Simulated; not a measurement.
Reaction (substitution at a C–N bond): `CC(C)CN` + HCl → `CC(C)CCl` + NH₃

Computed with an electronic-structure code on PBE0-D4/def2-TZVP structures; ΔE is electronic, products minus reactants. CCSD(T)/CBS is the MP2 limit (def2-TZVPP, def2-QZVPP) plus CCSD(T) − MP2 in def2-TZVPP, frozen cores. This one scheme is used for every species. DFT in def2-TZVPP. Each species was taken in one conformer, which may not be the lowest.

`CC(C)CN`:

Z-matrix (Å, degrees):
```
C
C 1 1.520
H 1 1.095 2 110.6
H 1 1.093 2 111.9 3 120.4
H 1 1.093 2 111.2 3 -119.5
C 2 1.521 1 111.0 3 61.9
C 2 1.531 1 111.9 3 -61.4
H 2 1.099 1 108.2 3 -179.5
H 6 1.093 2 111.5 1 58.0
H 6 1.093 2 111.4 1 178.6
H 6 1.095 2 110.7 1 -61.6
N 7 1.450 2 117.3 1 -61.0
H 7 1.096 2 108.6 1 176.5
H 7 1.097 2 108.7 1 61.7
H 12 1.012 7 111.1 2 62.7
H 12 1.013 7 110.7 2 -56.1
```

HCl:

Cartesian coordinates in Å:
```
Cl 0.026 -0.586 0.255
H -0.026 0.586 -0.255
```

`CC(C)CCl`:

```xyz
14

C     0.071    1.439   -0.346
C    -0.376    0.000   -0.115
C     0.386   -0.964   -1.008
C    -0.207   -0.329    1.356
Cl   -0.885   -1.923    1.793
H     1.131    1.562   -0.104
H    -0.499    2.143    0.265
H    -0.063    1.719   -1.393
H    -1.445   -0.074   -0.348
H     0.229   -0.722   -2.062
H     1.462   -0.905   -0.810
H     0.069   -1.994   -0.845
H    -0.720    0.401    1.983
H     0.848   -0.353    1.634
```

NH₃:

Z-matrix (Å, degrees):
```
N
H 1 1.013
H 1 1.013 2 107.1
H 1 1.013 2 107.1 3 -114.5
```

```csv
species,CAM-B3LYP-D4 energy (Eh)
`CC(C)CN`,-213.77244
HCl,-460.83237
`CC(C)CCl`,-618.05343
NH₃,-56.55787
```

Problem. Work out ΔE.

Solution. ΔE = (-618.05343) + (-56.55787) − (-213.77244) − (-460.83237) = -0.00649 Eh = -17.0 kJ/mol. CCSD(T)/CBS gives -21.4 kJ/mol.

Largest T1 diagnostic among the species: 0.009.

From BLYP to BHLYP (50 % exact exchange), in def2-TZVPP and without D4, ΔE moves by +3.7 kJ/mol. At CCSD(T), def2-SVP lies +19.9 kJ/mol from the extrapolated value and def2-TZVPP +4.2 kJ/mol.

Wall times of runs on species here (2 to 16 atoms): PBE0-D4/def2-TZVPP single point (4 runs), 0.2 to 4.6 s each; CCSD(T)/def2-SVP single point (4 runs), 0.1 to 11 s each; PBE0-D4/def2-TZVP relaxation (4 runs), 0.65 to 30 s each; CCSD(T)/def2-TZVPP single point (4 runs), 0.25 s to 16 min each. They ran on 2 to 4 threads of AMD EPYC 7R13 or Intel Xeon at 2.7 GHz (where recorded). Some hosts were shared, so the times are rough. The program was a development build.
